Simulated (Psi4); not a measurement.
# HNO3 (peroxynitrous acid) at M06-L/6-311+G(d,p)

What is the vertical ionisation energy of HNO3 (peroxynitrous acid) at M06-L/6-311+G**? 

The calculation is run with Psi4 1.11.

5 further runs of the same task are left out: 4 that didn't finish, 1 set aside as unsound or not needed.

### Step 1. The structure to begin with

The species is HNO3 (5 atoms), meant as a singlet with charge 0. As SMILES, `O=NOO`. The shape is that of a PBE0-D4/def2-TZVP optimisation. This is one conformer, not always the lowest.

Bond lengths: O1–N2 1.180 Å, N2–O3 1.353 Å, O3–O4 1.401 Å, O4–H5 0.984 Å. Angles: O1–N2–O3 114.6°, N2–O3–O4 114.1°, O3–O4–H5 101.0°.

### Step 2. A single-point energy at M06-L/6-311+G(d,p)

File job.py:

```python
import psi4

psi4.set_memory(2200000000)
psi4.set_num_threads(1)
psi4.set_output_file('output.dat', False)

mol = psi4.geometry("""
0 1
O      0.136350    -0.835310     0.979060
N     -0.871770    -0.628300     0.400790
O     -0.775090     0.288530    -0.589000
O      0.508600     0.826880    -0.747550
H      1.001920     0.348200    -0.043280
symmetry c1
""")

psi4.set_options({
    'basis': '6-311+G**',
    'puream': True,
    'e_convergence': 1e-09,
    'd_convergence': 1e-08,
    'scf_type': 'pk',
    'dft_radial_points': 99,
    'dft_spherical_points': 590,
})

e, wfn = psi4.energy("m06-l", return_wfn=True)
print('E =', round(e, 9))
```

The run is started by

```bash
$ python job.py
```

output.dat:

```text
[...]
  Running in c1 symmetry.
[...]
  Nuclear repulsion =  124.505206358298807
[...]
  Multiplicity = 1
[...]
  Nalpha       = 16
  Nbeta        = 16
[...]
    Number of basis functions: 94
[...]
   @RKS iter   1:  -280.77549817368111   -2.44095e-01   6.39211e-03 DIIS/ADIIS
[...]
   @RKS iter  12:  -280.89663913267430   -2.16005e-12   3.57222e-09 DIIS
[...]
    Orbital Energies [Eh]
    ---------------------
    Doubly Occupied:
       1A    -19.134534     2A    -19.075407     3A    -19.073444
       4A    -14.373929     5A     -1.261079     6A     -1.145076
       7A     -0.965115     8A     -0.691076     9A     -0.590486
      10A     -0.521827    11A     -0.517709    12A     -0.418235
      13A     -0.410720    14A     -0.410310    15A     -0.291935
      16A     -0.287995
[...]
  @RKS Final Energy:  -280.89663913267430
   => Energetics <=
    Nuclear Repulsion Energy =            124.5052063582988069
    One-Electron Energy =                -631.1803513314860083
    Two-Electron Energy =                 258.6590224352810310
    DFT Exchange-Correlation Energy =     -32.8805165947680820
    Empirical Dispersion Energy =           0.0000000000000000
    VV10 Nonlocal Energy =                  0.0000000000000000
    Total Energy =                       -280.8966391326742951
[...]
 Multipole Moments:
 ------------------------------------------------------------------------------------
     Multipole            Electronic (a.u.)      Nuclear  (a.u.)        Total (a.u.)
 ------------------------------------------------------------------------------------
 L = 1.  Multiply by 2.5417464519 to convert [e a0] to [Debye]
 Dipole X            :         -0.8225013            1.1412181            0.3187168
 Dipole Y            :         -0.4400301            0.3893579           -0.0506722
 Dipole Z            :          0.2076556           -0.0412057            0.1664499
 Magnitude           :                                                    0.3631166
[...]
```

Standard output:

```text
E = -280.896639133
```

It took 34 s on 1 thread of Intel Xeon Platinum 8259CL at 2.50GHz (Skylake/Cascade Lake), shared host; peak memory 1.2 GiB.

### Step 3. The doublet cation: energy and forces at UM06-L/6-311+G(d,p)

File hno3_ase.py:

```python
import numpy as np
from ase.calculators.psi4 import Psi4
from ase import Atoms

atoms = Atoms(['O', 'N', 'O', 'O', 'H'], positions=[
    [0.136350, -0.835310, 0.979060],
    [-0.871770, -0.628300, 0.400790],
    [-0.775090, 0.288530, -0.589000],
    [0.508600, 0.826880, -0.747550],
    [1.001920, 0.348200, -0.043280],
])
calc = Psi4(atoms=atoms, method='m06-l', basis='6-311+G**', memory='2200MB', num_threads=1, charge=1, multiplicity=2, label='calc', reference='uks')
calc.psi4.set_options({'puream': True, 'e_convergence': 1e-09, 'd_convergence': 1e-08, 'scf_type': 'pk', 'dft_radial_points': 99, 'dft_spherical_points': 590, 'maxiter': 100})
atoms.calc = calc

forces = atoms.get_forces()
print(f'energy: {atoms.get_potential_energy():.6f} eV')
print('forces / eV A^-1')
print(np.round(forces, 5))
```

The run is started by

```bash
$ python hno3_ase.py
```

calc.dat:

```text
[...]
  Running in c1 symmetry.
[...]
  Nuclear repulsion =  124.505206358298807
[...]
  Multiplicity = 2
[...]
  Nalpha       = 16
  Nbeta        = 15
[...]
    Number of basis functions: 94
[...]
   @UKS iter   1:  -280.36847480645383    1.62929e-01   5.33547e-03 DIIS/ADIIS
[...]
   @UKS iter  24:  -280.46174080060132   -7.16227e-12   9.36031e-09 DIIS
[...]
   @S^2 Observed:                7.647420851E-01
[...]
    Orbital Energies [Eh]
    ---------------------
    Alpha Occupied:
       1A    -19.484326     2A    -19.450108     3A    -19.418192
       4A    -14.699164     5A     -1.595063     6A     -1.483309
       7A     -1.309036     8A     -1.018364     9A     -0.908662
      10A     -0.845629    11A     -0.835289    12A     -0.751389
      13A     -0.746897    14A     -0.727753    15A     -0.641481
      16A     -0.611196
    Alpha Virtual:
      17A     -0.448757    18A     -0.379098    19A     -0.213996
      20A     -0.197562    21A     -0.129865    22A     -0.108546
      23A     -0.095859    24A     -0.069776    25A     -0.037237
[...]
  @UKS Final Energy:  -280.46174080060132
   => Energetics <=
    Nuclear Repulsion Energy =            124.5052063582988069
    One-Electron Energy =                -620.7374271409719313
    Two-Electron Energy =                 248.2332338056274352
    DFT Exchange-Correlation Energy =     -32.4627538235556088
    Empirical Dispersion Energy =           0.0000000000000000
    VV10 Nonlocal Energy =                  0.0000000000000000
    Total Energy =                       -280.4617408006013193
[...]
 Multipole Moments:
 ------------------------------------------------------------------------------------
     Multipole            Electronic (a.u.)      Nuclear  (a.u.)        Total (a.u.)
 ------------------------------------------------------------------------------------
 L = 1.  Multiply by 2.5417464519 to convert [e a0] to [Debye]
 Dipole X            :         -0.6138382            1.1412181            0.5273799
 Dipole Y            :         -0.3114599            0.3893579            0.0778980
 Dipole Z            :          0.1834726           -0.0412057            0.1422669
 Magnitude           :                                                    0.5517586
[...]
  -Total Gradient:
     Atom            X                  Y                   Z
    ------   -----------------  -----------------  -----------------
       1        0.033586285818    -0.001098620519     0.000984841969
       2       -0.026972318925     0.048277178637    -0.036852774837
       3       -0.014847156048    -0.052467753167     0.025612005118
       4        0.025974744229     0.007604932387     0.021471545805
       5       -0.017754088611    -0.002381777072    -0.011146545937
[...]
```

Standard output:

```text
energy: -7631.752694 eV
forces / eV A^-1
[[-1.72708  0.05649 -0.05064]
 [ 1.38697 -2.48251  1.89505]
 [ 0.76347  2.698   -1.31702]
 [-1.33568 -0.39106 -1.10411]
 [ 0.91295  0.12248  0.57318]]
```

Wall time 93 s (1 thread of Intel Xeon Platinum 8259CL at 2.50GHz (Skylake/Cascade Lake), shared host); peak memory 1.2 GiB.

### Step 4. Results

At M06-L/6-311+G**:

| quantity | value |
| --- | --- |
| singlet HNO3: total energy | -280.89664 Eh |
| singlet HNO3: dipole moment | 0.92 D |
| singlet HNO3: HOMO energy | -7.84 eV |
| singlet HNO3: LUMO energy | -3.67 eV |
| singlet HNO3: HOMO–LUMO gap | 4.17 eV |
| doublet cation: total energy | -280.46174 Eh |
| doublet cation: HOMO energy (highest over α and β) | -16.15 eV |
| doublet cation: LUMO energy (lowest over α and β) | -15.78 eV |
| doublet cation: ⟨S²⟩ | 0.765 |
| doublet cation: largest force on an atom | 3.417 eV/Å |
| vertical ionisation energy (to the doublet cation) | 11.834 eV |

**Reading.** The vertical ionisation energy comes to 11.83 eV (273 kcal/mol). −ε(HOMO) before ionisation, 7.84 eV, is 4.00 eV below this ionisation energy.
